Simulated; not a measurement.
**BNH2O (SMILES BN=O) at 6 levels**

We compute a comparison of 6 runs (UHF/STO-3G, BLYP/STO-3G, PBE0/STO-3G, UPBE0/STO-3G, r2SCAN0/STO-3G, CCSD(T)/STO-3G) of BNH2O. 

The results are computed with an electronic-structure code.

59 further runs of the same task are left out: 4 that didn't finish, 55 set aside as unsound or not needed.

### Step 1. The molecule

BNH2O: 5 atoms, total charge 0, spin state singlet. As SMILES, `BN=O`. The N2–B1 distance was set to 3.237 Å, away from the relaxed value. At this shape a bond of the SMILES string is far longer than usual.

Bond lengths: N2–O3 1.192 Å, B1–H4 1.165 Å, B1–H5 1.166 Å. Angles: H4–B1–H5 122.4°.

### Step 2. A single-point energy at UHF/STO-3G (run 1)

run.yaml

```yaml
crystal:
  periodic: [false, false, false]
  atoms:
    - symbol: B
      position_ang: [-1.410950, 1.789861, -0.961600]
    - symbol: "N"
      position_ang: [0.435210, -0.552070, 0.296940]
    - symbol: O
      position_ang: [1.113730, -1.415380, 0.760240]
    - symbol: H
      position_ang: [-2.266630, 1.497061, -1.696640]
    - symbol: H
      position_ang: [-1.194430, 2.895981, -0.664300]
basis:
  gaussian:
    orbitals: STO-3G
accuracy: high
hamiltonian:
  xc: hf
magnetization:
  spin_polarized: true
  initial_magnetization: 0
```

Run with:

```bash
$ dft run run.yaml --threads 1 --pin off --max-ram 2610MiB --events-out events.jsonl --progress --plain --runs-dir runs
```

The log of the run:

```text
Warning: RAYON_NUM_THREADS=1 ignored (pool sized by the plan → 1); use --threads N
Functional definition: HF
  name "HF"
  exchange = exact_x
  correlation = 0
264 factors; integrals over basis functions are off by at most 2.9e-8 eV
mean field evaluation 1: about -4148.4044 eV, gradient 9.1e0 eV
mean field evaluation 2: about -4148.4200 eV, gradient 9.1e0 eV
mean field evaluation 4: about -4149.6969 eV, gradient 1.2e1 eV
mean field evaluation 8: about -4150.1437 eV, gradient 8.9e0 eV
mean field evaluation 16: about -4160.5047 eV, gradient 7.2e0 eV
mean field evaluation 32: about -4162.0060 eV, gradient 9.9e-7 eV
mean field evaluation 64: about -4162.0060 eV, gradient 1.1e-3 eV
mean field evaluation 96: about -4162.0048 eV, gradient 1.0e-2 eV
mean field evaluation 128: about -4161.9953 eV, gradient 3.1e-1 eV
mean field evaluation 160: about -4161.6650 eV, gradient 2.4e-1 eV
mean field evaluation 192: about -4159.6420 eV, gradient 4.5e0 eV
mean field evaluation 224: about -4153.3312 eV, gradient 4.4e0 eV
mean field evaluation 256: about -4155.5197 eV, gradient 1.1e-3 eV
mean field -4162.00599969 eV, -152.9508993798 hartree, gradient 9.6e-8 eV, S^2 1.389924; 7 other end points of the search recorded, 0 dependent functions left out
reference -4162.00599969 eV, -152.9508993798 hartree; 11, 11 occupied and 6, 6 virtual orbitals, 264 factors
Total energy: -4162.00599969 eV, -152.9508993798 hartree
```

It took 0.38 s on 1 thread of Arm Neoverse V1, shared host.

### Step 3. The energy at BLYP/STO-3G (run 2)

in.yaml

```yaml
crystal:
  periodic: [false, false, false]
  atoms:
    - {symbol: B, position_ang: [-1.410950, 1.789861, -0.961600]}
    - {symbol: "N", position_ang: [0.435210, -0.552070, 0.296940]}
    - {symbol: O, position_ang: [1.113730, -1.415380, 0.760240]}
    - {symbol: H, position_ang: [-2.266630, 1.497061, -1.696640]}
    - {symbol: H, position_ang: [-1.194430, 2.895981, -0.664300]}
basis:
  gaussian:
    orbitals: STO-3G
hamiltonian:
  xc: {name: BLYP}
accuracy: high
```

Run with:

```bash
$ dft run in.yaml --threads 1 --pin off --max-ram 2610MiB --events-out events.jsonl --progress --plain --runs-dir runs
```

The log of the run:

```text
Warning: RAYON_NUM_THREADS=1 ignored (pool sized by the plan → 1); use --threads N
Functional definition: BLYP
  name "BLYP"
  parameter beta = 0.0042
  parameter a = 0.04918
  parameter b = 0.132
  parameter c = 0.2533
  parameter d = 0.349
  exchange = b88_x(beta = beta)
  correlation = lyp_c(a = a, b = b, c = c, d = d)
264 factors; integrals over basis functions are off by at most 2.9e-8 eV
mean field evaluation 1: about -4168.7503 eV, gradient 2.8e1 eV
mean field evaluation 2: about -4074.5823 eV, gradient 4.0e1 eV
mean field evaluation 4: about -4165.4737 eV, gradient 1.7e1 eV
mean field evaluation 8: about -4179.9947 eV, gradient 7.0e0 eV
mean field evaluation 16: about -4180.2172 eV, gradient 8.7e-2 eV
mean field evaluation 32: about -4180.2181 eV, gradient 8.5e-4 eV
mean field evaluation 64: about -4180.2175 eV, gradient 4.6e-2 eV
mean field evaluation 96: about -4180.2164 eV, gradient 1.6e-1 eV
mean field -4180.21807613 eV, -153.6201808440 hartree, gradient 1.6e-8 eV, S^2 0.000000; 3 other end points of the search recorded, 0 dependent functions left out
reference -4180.21811250 eV, -153.6201821806 hartree; 11, 11 occupied and 6, 6 virtual orbitals, 264 factors
Total energy: -4180.21811250 eV, -153.6201821806 hartree
```

Run time: 15 s. Hardware: 1 thread of Arm Neoverse V1, shared host; peak memory 0.09 GiB.

Runs 3 to 5 aren't shown in full; the table further down has their settings and results.

### Step 4. A single-point energy at CCSD(T)/STO-3G (run 6)

input.yaml

```yaml
crystal:
  periodic: [false, false, false]
  atoms:
    - {symbol: B, position_ang: [-1.410950, 1.789861, -0.961600]}
    - {symbol: N, position_ang: [0.435210, -0.552070, 0.296940]}
    - {symbol: O, position_ang: [1.113730, -1.415380, 0.760240]}
    - {symbol: H, position_ang: [-2.266630, 1.497061, -1.696640]}
    - {symbol: H, position_ang: [-1.194430, 2.895981, -0.664300]}
basis:
  gaussian:
    orbitals: STO-3G
correlation:
  method: ccsd_t
  frozen_orbitals: {B: 1, H: 0, "N": 1, O: 1}
accuracy: high
scf:
  omitted_lower_state_checks: [cluster_reference, increment]
```

Run with:

```bash
$ dft run input.yaml --threads 1 --pin off --max-ram 2610MiB --events-out events.jsonl --progress --plain --runs-dir runs
```

The log of the run:

```text
Warning: RAYON_NUM_THREADS=1 ignored (pool sized by the plan → 1); use --threads N
[... 16 lines left out ...]
3 core orbitals not correlated: weight in the atoms' cores, before any rotation towards them, 1.000 or more for the frozen orbitals, at most 0.000 for the correlated occupied ones
[... 47 lines left out ...]
WARN: these amplitudes may be one of several solutions (largest doubles amplitude 0.91, level shift 13.56 eV)
Total energy: -4167.22686918 eV, -153.1427627945 hartree
Checks for a lower state left out: cluster_reference, increment
```

Wall time 0.34 s (1 thread of Arm Neoverse V1, shared host).

### Step 5. Overview of the runs

| run | level | frozen core orbitals | energy (Eh) | wall time |
| --- | --- | --- | --- | --- |
| 1 | UHF/STO-3G | – | -152.950899 | 0.38 s |
| 2 | BLYP/STO-3G | – | -153.620182 | 15 s |
| 3 | PBE0/STO-3G | – | -153.470864 | 12 s |
| 4 | UPBE0/STO-3G | – | -153.562575 | 8.4 s |
| 5 | r2SCAN0/STO-3G | – | -153.541517 | 18 s |
| 6 | CCSD(T)/STO-3G | 3 | -153.142763 | 0.34 s |

### Step 6. What came out

| quantity | value |
| --- | --- |
| run 6: total energy | -153.14276 Eh |
| run 6: correlation energy (3 core orbitals frozen) | -430.2 mEh |
| run 6: (T) correction | -57.95 mEh |
| run 6: T1 diagnostic | 0.036 |

In words: Totals of different functionals can't be ranked against each other. In run 6 the T1 diagnostic is large, so a single reference may not serve. In run 6 the log says that unrestricted orbitals would lower the reference, so the values rest on an unstable closed-shell determinant (other closed-shell runs at this shape may share the fault). In runs 1, 2, 3, 4, 5, 6 the basis is minimal, so the values are rough. Spin contamination of the reference: run 1 ⟨S²⟩ = 1.39, run 4 ⟨S²⟩ = 1.00. Where it is this large, the reference is a mixture of spin states, and values that rest on it are in doubt. All runs together took 53 s, the longest 18 s.
